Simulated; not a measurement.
Geometry optimisation, RKS PBE-D4/6-31G.

The input (input.yaml):

```yaml
crystal:
  periodic: [false, false, false]
  atoms:
    - { symbol: O, position_ang: [-0.6153, 1.6302, 0.1872] }
    - { symbol: C, position_ang: [0.4634, 1.1977, 0.1836] }
    - { symbol: C, position_ang: [0.6894, -0.2439, -0.0027] }
    - { symbol: C, position_ang: [-0.203, -1.1059, -0.1694] }
    - { symbol: O, position_ang: [-1.6081, -0.813, -0.2267] }
    - { symbol: H, position_ang: [1.3683, 1.8358, 0.3209] }
    - { symbol: H, position_ang: [1.7817, -0.5664, 0.0378] }
    - { symbol: H, position_ang: [-0.0884, -2.1645, -0.3024] }
    - { symbol: H, position_ang: [-1.6995, 0.1837, -0.0454] }
basis:
  gaussian: { orbitals: "6-31G" }
hamiltonian:
  xc: pbe
  dispersion: d4
relax:
  f_tol: 0.015
  max_steps: 40
```

Run as:

```bash
$ dft run input.yaml --threads 1 --pin off --max-ram 2048MiB --backend cpu --events-out ev --progress --plain --runs-dir out
```

**Question.** Where does it end, and by what steps?

**Answer.** The run converged. Limits of this set-up: no polarisation functions. After 6 steps the energy has fallen by 1.135 eV; H9 moved furthest, 0.17 Å. The start is strongly strained (largest force component 9 eV/Å).

```csv
step,energy less start (eV),largest force component (eV/Å),accepted
0,0.0000,8.646,yes
1,-0.9363,3.048,yes
2,-1.0795,1.103,yes
3,-1.0991,0.854,yes
4,-1.1158,0.598,yes
5,-1.1346,0.023,yes
6,-1.1346,0.011,yes
```

```xyz
9
Properties=species:S:1:pos:R:3
O -0.742 1.597 0.175
C 0.468 1.146 0.182
C 0.774 -0.242 0.009
C -0.267 -1.138 -0.173
O -1.559 -0.759 -0.195
H 1.294 1.866 0.328
H 1.807 -0.590 0.020
H -0.122 -2.213 -0.312
H -1.565 0.288 -0.051
```

Run time: 19 s on 1 thread of AMD EPYC 7R43 64-Core Processor (Zen 3) (shared host), peak memory 0.12 GiB.
